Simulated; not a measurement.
Input file:

```yaml
crystal:
  periodic: [false, false, false]
  atoms:
    - {symbol: C, position_ang: [0.000000, -0.051577, 0.528860]}
    - {symbol: Li, position_ang: [0.000000, -0.051577, -1.380155]}
    - {symbol: H, position_ang: [0.000000, 1.897517, 2.008333]}
    - {symbol: H, position_ang: [0.000000, -0.927737, 1.193915]}
basis:
  gaussian: {orbitals: STO-3G}
magnetization: {spin_polarized: true, initial_magnetization: 1}
hamiltonian: {xc: {name: PBE}}
correlation: {method: ccsd_t, electrons: outside_noble_gas}
scf: {lower_state_search: off}
output: {forces: true}
```

```sh
$ dft run in.yaml --threads 1 --pin off --events-out ev --progress --plain --max-ram 2393MiB
```

Output:

```
these checks for a lower state are left out or cut short: starts, cluster_reference, orbital_swaps, neighbouring_geometries, increment
148 factors; integrals over basis functions are off by at most 1.6e-3 eV
mean field evaluation 1: about -1246.7961 eV, gradient 3.8e0 eV
mean field evaluation 2: about -1246.7541 eV, gradient 3.7e0 eV
mean field evaluation 4: about -1246.2820 eV, gradient 9.1e0 eV
mean field evaluation 8: about -1247.6964 eV, gradient 5.8e-1 eV
mean field evaluation 16: about -1247.7005 eV, gradient 6.3e-6 eV
mean field -1247.70048172 eV, -45.8521469815 hartree, gradient 6.3e-6 eV, S^2 1.591817; 0 other end points of the search recorded, 0 dependent functions left out
2 core orbitals not correlated: weight in the atoms' cores, before any rotation towards them, 1.000 or more for the frozen orbitals, at most 0.000 for the correlated occupied ones
reference -1241.39219046 eV, -45.6203215537 hartree; 4, 3 occupied and 6, 7 virtual orbitals, 148 factors
second order -1.33502070 eV of doubles, -0.30525112 eV of singles
cycle   1  -1.81937918 eV  change   -1.7e-1 eV  update   6.8e-2
cycle   2  -1.96405384 eV  change   -1.4e-1 eV  update   2.7e-2
cycle   3  -2.02048100 eV  change   -5.6e-2 eV  update   1.5e-2
cycle   4  -2.02852749 eV  change   -8.0e-3 eV  update   8.3e-3
cycle   5  -2.03319697 eV  change   -4.7e-3 eV  update   5.8e-3
...
cycle  19  -2.07027058 eV  change    2.7e-5 eV  update   5.1e-5
cycle  20  -2.07026941 eV  change    1.2e-6 eV  update   2.7e-5
cycle  21  -2.07026682 eV  change    2.6e-6 eV  update   1.3e-5
cycle  22  -2.07026090 eV  change    5.9e-6 eV  update   7.0e-6
cycle  23  -2.07025404 eV  change    6.9e-6 eV  update   4.0e-6
cycle  24  -2.07025092 eV  change    3.1e-6 eV  update   2.5e-6
cycle  25  -2.07024963 eV  change    1.3e-6 eV  update   1.9e-6
cycle  26  -2.07024744 eV  change    2.2e-6 eV  update   1.5e-6
cycle  27  -2.07024412 eV  change    3.3e-6 eV  update   1.1e-6
cycle  28  -2.07024186 eV  change    2.3e-6 eV  update   8.1e-7
perturbative correction -0.08056792 eV, -0.0029608166 hartree
the calculation of the forces begins
Total energy: -1243.54300025 eV, -45.6993623555 hartree
Atom 0 at     0.000000    -0.051577     0.528860 Å, force    -0.000000     0.663232    -1.234120 eV/Å
Atom 1 at     0.000000    -0.051577    -1.380155 Å, force     0.000000     0.317617     0.479587 eV/Å
Atom 2 at     0.000000     1.897517     2.008333 Å, force    -0.000000    -0.563840    -0.374044 eV/Å
Atom 3 at     0.000000    -0.927737     1.193915 Å, force     0.000000    -0.417009     1.128577 eV/Å
Dipole moment:    -0.000000    -0.126591    -0.620533 e Å
Checks for a lower state left out: starts, cluster_reference, orbital_swaps, neighbouring_geometries, increment
```

Forces (eV/Å):
```
C    0.000  0.663 -1.234
Li   0.000  0.318  0.480
H    0.000 -0.564 -0.374
H    0.000 -0.417  1.129
```

Ran on 1 thread of Arm Neoverse V1, shared host: 1.1 s wall, 0.17 GiB peak host memory.
